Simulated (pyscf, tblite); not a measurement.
# Routes from Cl–GeH•–Cl + H₂O

Candidate steps break at most two bonds and form at most two. Each was searched with GFN2-xTB (tblite) first. Optimised with ωB97X-D3(BJ)/def2-SVP in PySCF. Energies: ωB97M-D3(BJ)/def2-TZVP, kcal/mol, from the separated reactants, doublet surface; ΔG‡ with ideal gas, 1 atm, RRHO with modes under 100 cm⁻¹ raised to 100, one conformer, R ln 2 for chiral ones without a mode under 150 cm⁻¹.

```tsv
products	type	ΔE‡	ΔE	ΔG‡ 298 K	ΔG‡ 900 K	ν‡ (cm⁻¹)
HCl + HO–GeH•–Cl	concerted two-bond exchange	12.0	+8.9	20.5	42.2	826i
HO–GeH(Cl)–Cl + H•	substitution at O	34.5	+17.6	40.3	59.2	1749i
```

Row 1: On the reactant side the descent ends in a complex, 4.6 kcal/mol under the separated species and 17.4 kcal/mol under the saddle at ωB97X-D3(BJ)/def2-TZVP. On the product side the descent ends in a complex, 5.4 kcal/mol under the separated species and 7.5 kcal/mol under the saddle at ωB97X-D3(BJ)/def2-TZVP. Row 2: On the reactant side the descent ends in a complex (not fully relaxed), 5.9 kcal/mol under the separated species and 40.0 kcal/mol under the saddle at ωB97X-D3(BJ)/def2-TZVP. 

Candidates for which no direct saddle was found, with how the search ended (this doesn't prove that none exists):
- HO–Ge•(Cl)–Cl + H₂: search ended on a saddle between other species

Plain bond fissions and candidates not yet searched are not listed, and one of them may be faster. Each barrier is that of the saddle found; lower ones may exist. Elements up to Kr have no core potential and no relativistic terms here.
